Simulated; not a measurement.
System: C₃H₂N, charge 0, doublet. C3H2N (SMILES C=[C]C#N, doublet).
B3LYP-D3(BJ)/def2-TZVP minimum from the program:
```xyz
6

C     -0.1282    -1.7986    -0.0228
C      0.1404    -0.5266    -0.0139
C      0.0407     0.8046     0.0109
H     -1.1530    -2.1666     0.0132
H      0.6558    -2.5497    -0.0664
N      0.0257     1.9771     0.0297
```
Charge 0, spin multiplicity 2.

Atomisation energy term by term, kcal/mol (programs: the program). UHF or UKS for unpaired electrons; spin-orbit terms are left out. Correlated methods leave the cores frozen. Rows without X2C or -DK are non-relativistic. CBS(X,Y): correlation extrapolated as X^-3, Hartree-Fock from the larger set. A bracket is a step between two methods taken in the basis named. 'core' is core correlation in cc-pwCVTZ, 'X2C' scalar relativity in cc-pVTZ-DK, both at CCSD(T). Where a partner has so few electrons that a lower coupled-cluster level is exact, that level stands in. The UHF reference of C3H2N (C=[C]C#N, doublet) is spin-contaminated (<S^2> up to 0.63 over the pure value in the sets run).

| term | basis | kcal/mol |
|---|---|---|
| Hartree-Fock | cc-pVQZ | 451.31 |
| CCSD correlation | CBS(cc-pVTZ,cc-pVQZ) | 173.86 |
| (T) | CBS(cc-pVTZ,cc-pVQZ) | 17.50 |
| CCSDT(Q) - CCSD(T) | cc-pVDZ | 2.75 |
| core correlation | cc-pwCVTZ | 3.91 |
| scalar relativity | X2C, cc-pVTZ-DK | -0.55 |
| minus zero-point energy | B3LYP-D3(BJ)/def2-TZVP, harmonic | -22.45 |
| sum: D0 |  | 626.3 |
